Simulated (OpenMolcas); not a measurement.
# A workflow on C3H8O2 (dimethoxymethane)

Aim: the energy (UHF/cc-pVDZ), then the energy (CASSCF(2,2)/cc-pVDZ), then a single-point energy (CASPT2(2,2)/cc-pVDZ), then a single-point energy, then the energy (SC-NEVPT2(2,2)/cc-pVDZ), then a single-point energy, then the energy (MC-PDFT[tPBE](2,2)/cc-pVDZ) of C3H8O2 (dimethoxymethane). 

The calculation is run with OpenMolcas 26.06.

## (1) The structure to begin with

C3H8O2: 13 atoms, total charge 0, spin state singlet. SMILES: `COCOC`. The C3–H10 distance was set to 2.415 Å, away from the relaxed value. At this shape a bond of the SMILES string is far longer than usual.

Bond lengths: C1–O2 1.409 Å, O2–C3 1.392 Å, C3–O4 1.392 Å, O4–C5 1.409 Å, C1–H6 1.090 Å, C1–H7 1.098 Å, C1–H8 1.095 Å, C3–H9 1.098 Å, C5–H11 1.090 Å, C5–H12 1.098 Å, C5–H13 1.095 Å. Some angles: C1–O2–C3 113.2°, O2–C3–O4 113.9°, C3–O4–C5 113.2°, O2–C1–H6 107.2°, O2–C1–H7 110.9°, O2–C1–H8 111.8°, O2–C3–H9 110.9°, O4–C3–H9 105.4°, O4–C5–H11 107.2°, O4–C5–H12 110.9°.

## (2) A single-point energy at UHF/cc-pVDZ (run 1)

step1.inp

```
>>> EXPORT MOLCAS_PRINT=2

&GATEWAY
  BASLIB=$CurrDir
  COORD
  13
  angstrom
  C       -2.278119      -1.190327       1.304081
  O       -0.991519      -0.656327       1.093981
  C       -0.442319      -1.015827      -0.133119
  O       -1.099619      -0.463327      -1.228319
  C       -0.957319       0.935673      -1.313319
  H       -2.593319      -0.886427       2.301881
  H       -2.261219      -2.287227       1.252481
  H       -2.997219      -0.817427       0.567981
  H       -0.491919      -2.102427      -0.280219
  H        1.856200      -0.280600      -0.049300
  H       -1.467919       1.256273      -2.220919
  H        0.101581       1.219373      -1.378919
  H       -1.401319       1.441573      -0.450219
  BASIS=cc-pVDZ
  GROUP=NoSym

&SEWARD

&SCF
  UHF
  SCRAMBLE=0.25
  PRORBITALS=1 1
```

The basis set cc-pVDZ is read from a file made from the Basis Set Exchange's data (not shown).

The run is started by

```sh
$ export MOLCAS_MEM=1860
$ pymolcas step1.inp > step1.log
```

The log of the run:

```text
--- Start Module: gateway ---
[...]
--- Stop Module: gateway /rc=_RC_ALL_IS_WELL_ ---
--- Start Module: seward ---
[...]
      Basis functions          110
--- Stop Module: seward /rc=_RC_ALL_IS_WELL_ ---
[...]
--- Start Module: scf ---
[...]
       Convergence after  21 Iterations
[...]
::    Total SCF energy                               -267.8410237694
[...]
      Total spin, S                                     0.5708837008
[...]
      Total electronic charge=   42.000000
      Total            charge=   -0.000000
[...]
      Dipole Moment (debye):
      Origin of the operator (angstrom)=   -1.1427   -0.4685   -0.0541
                   X= -1.0818E+00               Y=  6.8264E-02               Z= -1.9460E-02           Total=  1.0842E+00
      Quadrupole Moment (debye*angstrom):
[...]
--- Stop Module: scf /rc=_RC_ALL_IS_WELL_ ---
[...]
```

It took 17 s on 1 thread of Arm Neoverse V2, shared host; peak memory 0.65 GiB.

## (3) The energy at CASSCF(2,2)/cc-pVDZ (run 2)

step2.input

```
>>> EXPORT MOLCAS_PRINT=2

&GATEWAY
  BASLIB=$CurrDir
  COORD
  13
  angstrom
  C       -2.278119      -1.190327       1.304081
  O       -0.991519      -0.656327       1.093981
  C       -0.442319      -1.015827      -0.133119
  O       -1.099619      -0.463327      -1.228319
  C       -0.957319       0.935673      -1.313319
  H       -2.593319      -0.886427       2.301881
  H       -2.261219      -2.287227       1.252481
  H       -2.997219      -0.817427       0.567981
  H       -0.491919      -2.102427      -0.280219
  H        1.856200      -0.280600      -0.049300
  H       -1.467919       1.256273      -2.220919
  H        0.101581       1.219373      -1.378919
  H       -1.401319       1.441573      -0.450219
  BASIS=cc-pVDZ
  GROUP=NoSym

&SEWARD

&RASSCF
  FILEORB=$CurrDir/step1.UnaOrb
  SPIN=1
  NACTEL=2 0 0
  INACTIVE=20
  RAS2=2
  ORBLISTING=Few
```

The basis set cc-pVDZ is read from a file made from the Basis Set Exchange's data (not shown).

The run is started by

```sh
$ export MOLCAS_MEM=1860
$ pymolcas step2.input > step2.log
```

The log of the run:

```text
--- Start Module: gateway ---
[...]
--- Stop Module: gateway /rc=_RC_ALL_IS_WELL_ ---
--- Start Module: seward ---
[...]
      Basis functions          110
--- Stop Module: seward /rc=_RC_ALL_IS_WELL_ ---
[...]
--- Start Module: rasscf ---
[...]
      Number of active orbitals                  2
[...]
      Spin quantum number                      0.0
[...]
      Active orbitals                            2
[...]
      Number of CSFs                             3
[...]
      Number of root(s) required                 1
[...]
      Convergence after  9 iterations
[...]
      printout of CI-coefficients larger than  0.05 for root  1
      energy=    -267.853885
      conf/sym  11     Coeff  Weight
             1  20  -0.89237 0.79632
             3  02   0.45131 0.20368
      Natural orbitals and occupation numbers for root  1
      sym 1:   1.592644   0.407356
      ************************************************************************************************************************
      *                                                    Final results                                                     *
[...]
::    RASSCF root number  1 Total energy:   -267.85388495
[...]
      Total electronic charge=   42.000000
      Total            charge=   -0.000000
[...]
      Dipole Moment (debye):
      Origin of the operator (angstrom)=   -1.1427   -0.4685   -0.0541
                   X= -1.2961E+00               Y=  1.2957E-02               Z= -4.3471E-03           Total=  1.2962E+00
      Quadrupole Moment (debye*angstrom):
[...]
--- Stop Module: rasscf /rc=_RC_ALL_IS_WELL_ ---
[...]
```

Wall time 13 s (1 thread of Arm Neoverse V2, shared host); peak memory 0.65 GiB.

## (4) The energy at CASPT2(2,2)/cc-pVDZ (run 3)

step3.input

```
&gateway
 baslib
 $CurrDir
 coord
 13
 angstrom
 C       -2.278119      -1.190327       1.304081
 O       -0.991519      -0.656327       1.093981
 C       -0.442319      -1.015827      -0.133119
 O       -1.099619      -0.463327      -1.228319
 C       -0.957319       0.935673      -1.313319
 H       -2.593319      -0.886427       2.301881
 H       -2.261219      -2.287227       1.252481
 H       -2.997219      -0.817427       0.567981
 H       -0.491919      -2.102427      -0.280219
 H        1.856200      -0.280600      -0.049300
 H       -1.467919       1.256273      -2.220919
 H        0.101581       1.219373      -1.378919
 H       -1.401319       1.441573      -0.450219
 basis
 cc-pVDZ
 group
 NoSym

&seward

&rasscf
 fileorb
 $CurrDir/step2.RasOrb
 spin
 1
 nactel
 2 0 0
 inactive
 20
 ras2
 2
 orblisting
 Few

&caspt2
 ipea
 0.25
 imaginary
 0.1
 frozen
 5
```

The basis set cc-pVDZ is read from a file made from the Basis Set Exchange's data (not shown).

The run is started by

```sh
$ export MOLCAS_MEM=1860
$ pymolcas step3.input > step3.log
```

The log of the run:

```text
--- Start Module: gateway ---
[...]
--- Stop Module: gateway /rc=_RC_ALL_IS_WELL_ ---
[...]
      Basis functions          110
[...]
--- Start Module: rasscf ---
[...]
      Number of active orbitals                  2
[...]
      Spin quantum number                      0.0
[...]
      Active orbitals                            2
[...]
      Number of CSFs                             3
[...]
      Number of root(s) required                 1
[...]
      Convergence after  4 iterations
[...]
      printout of CI-coefficients larger than  0.05 for root  1
      energy=    -267.853885
      conf/sym  11     Coeff  Weight
             1  20  -0.89237 0.79632
             3  02   0.45131 0.20368
      Natural orbitals and occupation numbers for root  1
      sym 1:   1.592645   0.407355
      ************************************************************************************************************************
      *                                                    Final results                                                     *
[...]
::    RASSCF root number  1 Total energy:   -267.85388495
[...]
      Total electronic charge=   42.000000
      Total            charge=   -0.000000
[...]
      Dipole Moment (debye):
      Origin of the operator (angstrom)=   -1.1427   -0.4685   -0.0541
                   X= -1.2962E+00               Y=  1.2961E-02               Z= -4.3497E-03           Total=  1.2962E+00
      Quadrupole Moment (debye*angstrom):
[...]
--- Stop Module: rasscf /rc=_RC_ALL_IS_WELL_ ---
[...]
--- Start Module: caspt2 ---
[...]
      E2 (Variational):          -0.7786204277
      Total energy:            -268.6325053740
[...]
      Reference weight:           0.81114
[...]
::    CASPT2 Root  1     Total energy:   -268.63250537
[...]
--- Stop Module: caspt2 /rc=_RC_ALL_IS_WELL_ ---
[...]
```

Run time: 12 s. Hardware: 1 thread of Arm Neoverse V2, shared host; peak memory 0.65 GiB.

## (5) The energy at CASPT2[IPEA 0](2,2)/cc-pVDZ (run 4)

step4.inp

```
* C3H8O2 CASPT2
>>> EXPORT MOLCAS_PRINT=2

&gateway
 baslib = $CurrDir
 coord
 13
 angstrom
 C       -2.278119      -1.190327       1.304081
 O       -0.991519      -0.656327       1.093981
 C       -0.442319      -1.015827      -0.133119
 O       -1.099619      -0.463327      -1.228319
 C       -0.957319       0.935673      -1.313319
 H       -2.593319      -0.886427       2.301881
 H       -2.261219      -2.287227       1.252481
 H       -2.997219      -0.817427       0.567981
 H       -0.491919      -2.102427      -0.280219
 H        1.856200      -0.280600      -0.049300
 H       -1.467919       1.256273      -2.220919
 H        0.101581       1.219373      -1.378919
 H       -1.401319       1.441573      -0.450219
 basis = cc-pVDZ
 group = NoSym

&seward

&rasscf
 fileorb = $CurrDir/step2.RasOrb
 spin = 1
 nactel = 2 0 0
 inactive = 20
 ras2 = 2
 orblisting = Few

&caspt2
 ipea = 0
 imaginary = 0.1
 frozen = 5
```

The basis set cc-pVDZ is read from a file made from the Basis Set Exchange's data (not shown).

The run is started by

```sh
$ export MOLCAS_MEM=1860
$ pymolcas step4.inp > step4.log
```

The log of the run:

```text
--- Start Module: gateway ---
[...]
--- Stop Module: gateway /rc=_RC_ALL_IS_WELL_ ---
[...]
      Basis functions          110
[...]
--- Start Module: rasscf ---
[...]
      Number of active orbitals                  2
[...]
      Spin quantum number                      0.0
[...]
      Active orbitals                            2
[...]
      Number of CSFs                             3
[...]
      Number of root(s) required                 1
[...]
      Convergence after  4 iterations
[...]
      printout of CI-coefficients larger than  0.05 for root  1
      energy=    -267.853885
      conf/sym  11     Coeff  Weight
             1  20  -0.89237 0.79632
             3  02   0.45131 0.20368
      Natural orbitals and occupation numbers for root  1
      sym 1:   1.592645   0.407355
      ************************************************************************************************************************
      *                                                    Final results                                                     *
[...]
::    RASSCF root number  1 Total energy:   -267.85388495
[...]
      Total electronic charge=   42.000000
      Total            charge=   -0.000000
[...]
      Dipole Moment (debye):
      Origin of the operator (angstrom)=   -1.1427   -0.4685   -0.0541
                   X= -1.2962E+00               Y=  1.2961E-02               Z= -4.3497E-03           Total=  1.2962E+00
      Quadrupole Moment (debye*angstrom):
[...]
--- Stop Module: rasscf /rc=_RC_ALL_IS_WELL_ ---
[...]
--- Start Module: caspt2 ---
[...]
      E2 (Variational):          -0.7811619591
      Total energy:            -268.6350469054
[...]
      Reference weight:           0.80944
[...]
::    CASPT2 Root  1     Total energy:   -268.63504691
[...]
--- Stop Module: caspt2 /rc=_RC_ALL_IS_WELL_ ---
[...]
```

It took 13 s on 1 thread of Arm Neoverse V2, shared host; peak memory 0.65 GiB.

## (6) A single-point energy at SC-NEVPT2(2,2)/cc-pVDZ (run 5)

step5.input

```
* C3H8O2 NEVPT2
&GATEWAY
BasLib
$CurrDir
Coord
13
angstrom
C       -2.278119      -1.190327       1.304081
O       -0.991519      -0.656327       1.093981
C       -0.442319      -1.015827      -0.133119
O       -1.099619      -0.463327      -1.228319
C       -0.957319       0.935673      -1.313319
H       -2.593319      -0.886427       2.301881
H       -2.261219      -2.287227       1.252481
H       -2.997219      -0.817427       0.567981
H       -0.491919      -2.102427      -0.280219
H        1.856200      -0.280600      -0.049300
H       -1.467919       1.256273      -2.220919
H        0.101581       1.219373      -1.378919
H       -1.401319       1.441573      -0.450219
Basis
cc-pVDZ
Group
NoSym
&SEWARD
&RASSCF
FileOrb
$CurrDir/step2.RasOrb
Spin
1
Nactel
2 0 0
Inactive
20
Ras2
2
OrbListing
Few
&CASPT2
SC-NEVPT2
Frozen
5
```

The basis set cc-pVDZ is read from a file made from the Basis Set Exchange's data (not shown).

The run is started by

```sh
$ export MOLCAS_MEM=1860
$ pymolcas step5.input > step5.log
```

The log of the run:

```text
--- Start Module: gateway ---
[...]
--- Stop Module: gateway /rc=_RC_ALL_IS_WELL_ ---
[...]
      Basis functions          110
[...]
--- Start Module: rasscf ---
[...]
      Number of active orbitals                  2
[...]
      Spin quantum number                      0.0
[...]
      Active orbitals                            2
[...]
      Number of CSFs                             3
[...]
      Number of root(s) required                 1
[...]
      Convergence after  4 iterations
[...]
      printout of CI-coefficients larger than  0.05 for root  1
      energy=    -267.853885
      conf/sym  11     Coeff  Weight
             1  20  -0.89237 0.79632
             3  02   0.45131 0.20368
      Natural orbitals and occupation numbers for root  1
      sym 1:   1.592645   0.407355
      ************************************************************************************************************************
      *                                                    Final results                                                     *
[...]
::    RASSCF root number  1 Total energy:   -267.85388495
[...]
      Total electronic charge=   42.000000
      Total            charge=   -0.000000
[...]
      Dipole Moment (debye):
      Origin of the operator (angstrom)=   -1.1427   -0.4685   -0.0541
                   X= -1.2962E+00               Y=  1.2961E-02               Z= -4.3497E-03           Total=  1.2962E+00
      Quadrupole Moment (debye*angstrom):
[...]
--- Stop Module: rasscf /rc=_RC_ALL_IS_WELL_ ---
[...]
--- Start Module: caspt2 ---
[...]
      E2 (Variational):          -0.7744067349
[...]
      E2 (Variational):          -0.7743414798
      Total energy:            -268.6282264261
[...]
      Reference weight:           0.81322
[...]
::    SC-NEVPT2 Root  1     Total energy:   -268.62822643
[...]
--- Stop Module: caspt2 /rc=_RC_ALL_IS_WELL_ ---
[...]
```

It took 12 s on 1 thread of Arm Neoverse V2, shared host; peak memory 0.65 GiB.

## (7) A single-point energy at PC-NEVPT2(2,2)/cc-pVDZ (run 6)

step6.inp

```
* C3H8O2 NEVPT2
&GATEWAY
BASLIB=$CurrDir
COORD
13
angstrom
C       -2.278119      -1.190327       1.304081
O       -0.991519      -0.656327       1.093981
C       -0.442319      -1.015827      -0.133119
O       -1.099619      -0.463327      -1.228319
C       -0.957319       0.935673      -1.313319
H       -2.593319      -0.886427       2.301881
H       -2.261219      -2.287227       1.252481
H       -2.997219      -0.817427       0.567981
H       -0.491919      -2.102427      -0.280219
H        1.856200      -0.280600      -0.049300
H       -1.467919       1.256273      -2.220919
H        0.101581       1.219373      -1.378919
H       -1.401319       1.441573      -0.450219
BASIS=cc-pVDZ
GROUP=NoSym
&SEWARD
&RASSCF
FILEORB=$CurrDir/step2.RasOrb
SPIN=1
NACTEL=2 0 0
INACTIVE=20
RAS2=2
ORBLISTING=Few
&CASPT2
PC-NEVPT2
FROZEN=5
```

The basis set cc-pVDZ is read from a file made from the Basis Set Exchange's data (not shown).

The run is started by

```sh
$ export MOLCAS_MEM=1860
$ pymolcas step6.inp > step6.log
```

The log of the run:

```text
--- Start Module: gateway ---
[...]
--- Stop Module: gateway /rc=_RC_ALL_IS_WELL_ ---
[...]
      Basis functions          110
[...]
--- Start Module: rasscf ---
[...]
      Number of active orbitals                  2
[...]
      Spin quantum number                      0.0
[...]
      Active orbitals                            2
[...]
      Number of CSFs                             3
[...]
      Number of root(s) required                 1
[...]
      Convergence after  4 iterations
[...]
      printout of CI-coefficients larger than  0.05 for root  1
      energy=    -267.853885
      conf/sym  11     Coeff  Weight
             1  20  -0.89237 0.79632
             3  02   0.45131 0.20368
      Natural orbitals and occupation numbers for root  1
      sym 1:   1.592645   0.407355
      ************************************************************************************************************************
      *                                                    Final results                                                     *
[...]
::    RASSCF root number  1 Total energy:   -267.85388495
[...]
      Total electronic charge=   42.000000
      Total            charge=   -0.000000
[...]
      Dipole Moment (debye):
      Origin of the operator (angstrom)=   -1.1427   -0.4685   -0.0541
                   X= -1.2962E+00               Y=  1.2961E-02               Z= -4.3497E-03           Total=  1.2962E+00
      Quadrupole Moment (debye*angstrom):
[...]
--- Stop Module: rasscf /rc=_RC_ALL_IS_WELL_ ---
[...]
--- Start Module: caspt2 ---
[...]
      E2 (Variational):          -0.7744067349
[...]
      E2 (Variational):          -0.7743414798
      Total energy:            -268.6282264261
[...]
      Reference weight:           0.81322
[...]
::    PC-NEVPT2 Root  1     Total energy:   -268.62829168
[...]
--- Stop Module: caspt2 /rc=_RC_ALL_IS_WELL_ ---
[...]
```

It took 12 s on 1 thread of Arm Neoverse V2, shared host; peak memory 0.65 GiB.

## (8) The energy at MC-PDFT[tPBE](2,2)/cc-pVDZ (run 7)

step7.input

```
&GATEWAY
 BasLib
 $CurrDir
 Coord
 13
 angstrom
 C       -2.278119      -1.190327       1.304081
 O       -0.991519      -0.656327       1.093981
 C       -0.442319      -1.015827      -0.133119
 O       -1.099619      -0.463327      -1.228319
 C       -0.957319       0.935673      -1.313319
 H       -2.593319      -0.886427       2.301881
 H       -2.261219      -2.287227       1.252481
 H       -2.997219      -0.817427       0.567981
 H       -0.491919      -2.102427      -0.280219
 H        1.856200      -0.280600      -0.049300
 H       -1.467919       1.256273      -2.220919
 H        0.101581       1.219373      -1.378919
 H       -1.401319       1.441573      -0.450219
 Basis
 cc-pVDZ
 Group
 NoSym

&SEWARD

&RASSCF
 FileOrb
 $CurrDir/step2.RasOrb
 Spin
 1
 Nactel
 2 0 0
 Inactive
 20
 Ras2
 2
 OrbListing
 Few

&MCPDFT
 KSDFT
 T:PBE
```

The basis set cc-pVDZ is read from a file made from the Basis Set Exchange's data (not shown).

The run is started by

```sh
$ export MOLCAS_MEM=1860
$ pymolcas step7.input > step7.log
```

The log of the run:

```text
--- Start Module: gateway ---
[...]
--- Stop Module: gateway /rc=_RC_ALL_IS_WELL_ ---
[...]
      Basis functions          110
[...]
--- Start Module: rasscf ---
[...]
      Number of active orbitals                  2
[...]
      Spin quantum number                      0.0
[...]
      Active orbitals                            2
[...]
      Number of CSFs                             3
[...]
      Number of root(s) required                 1
[...]
      Convergence after  4 iterations
[...]
      printout of CI-coefficients larger than  0.05 for root  1
      energy=    -267.853885
      conf/sym  11     Coeff  Weight
             1  20  -0.89237 0.79632
             3  02   0.45131 0.20368
      Natural orbitals and occupation numbers for root  1
      sym 1:   1.592645   0.407355
      ************************************************************************************************************************
      *                                                    Final results                                                     *
[...]
::    RASSCF root number  1 Total energy:   -267.85388495
[...]
      Total electronic charge=   42.000000
      Total            charge=   -0.000000
[...]
      Dipole Moment (debye):
      Origin of the operator (angstrom)=   -1.1427   -0.4685   -0.0541
                   X= -1.2962E+00               Y=  1.2961E-02               Z= -4.3497E-03           Total=  1.2962E+00
      Quadrupole Moment (debye*angstrom):
[...]
--- Stop Module: rasscf /rc=_RC_ALL_IS_WELL_ ---
[...]
--- Start Module: mcpdft ---
[...]
::    MCPDFT root number  1 Total energy:   -269.04388060
--- Stop Module: mcpdft /rc=_RC_ALL_IS_WELL_ ---
[...]
```

Wall time 13 s (1 thread of Arm Neoverse V2, shared host); peak memory 0.65 GiB.

## (9) Results

| quantity | value |
| --- | --- |
| run 1, UHF/cc-pVDZ: total energy | -267.84102 Eh |
| run 1, UHF/cc-pVDZ: dipole moment | 1.08 D |
| run 1, UHF/cc-pVDZ: HOMO energy | -10.46 eV |
| run 1, UHF/cc-pVDZ: LUMO energy | 2.55 eV |
| run 1, UHF/cc-pVDZ: HOMO–LUMO gap | 13.01 eV |
| run 1, UHF/cc-pVDZ: ⟨S²⟩ | 0.897 |
| run 2, CASSCF(2,2)/cc-pVDZ: total energy | -267.85388 Eh |
| run 2, CASSCF(2,2)/cc-pVDZ: dipole moment (CASSCF density) | 1.30 D |
| run 3, CASPT2(2,2)/cc-pVDZ: total energy | -268.63251 Eh |
| run 3, CASPT2(2,2)/cc-pVDZ: dipole moment (CASSCF density) | 1.30 D |
| run 4, CASPT2[IPEA 0](2,2)/cc-pVDZ: total energy | -268.63505 Eh |
| run 4, CASPT2[IPEA 0](2,2)/cc-pVDZ: dipole moment (CASSCF density) | 1.30 D |
| run 5, SC-NEVPT2(2,2)/cc-pVDZ: total energy | -268.62823 Eh |
| run 5, SC-NEVPT2(2,2)/cc-pVDZ: dipole moment (CASSCF density) | 1.30 D |
| run 6, PC-NEVPT2(2,2)/cc-pVDZ: total energy | -268.62829 Eh |
| run 6, PC-NEVPT2(2,2)/cc-pVDZ: dipole moment (CASSCF density) | 1.30 D |
| run 7, MC-PDFT[tPBE](2,2)/cc-pVDZ: total energy | -269.04388 Eh |
| run 7, MC-PDFT[tPBE](2,2)/cc-pVDZ: dipole moment (CASSCF density) | 1.30 D |

⟨S²⟩ (run 1, UHF/cc-pVDZ) is 0.90 where a pure singlet has 0.00: the reference is spin-contaminated. Mulliken charges (run 1, UHF/cc-pVDZ) run from -0.46 on O2 to +0.36 on C3. Mulliken charges (run 2, CASSCF(2,2)/cc-pVDZ) run from -0.46 on O2 to +0.36 on C3; they depend strongly on the basis. Mulliken charges (run 3, CASPT2(2,2)/cc-pVDZ) of the CASSCF density run from -0.46 on O2 to +0.36 on C3; they depend strongly on the basis. Mulliken charges (run 4, CASPT2[IPEA 0](2,2)/cc-pVDZ) of the CASSCF density run from -0.46 on O2 to +0.36 on C3; they depend strongly on the basis.
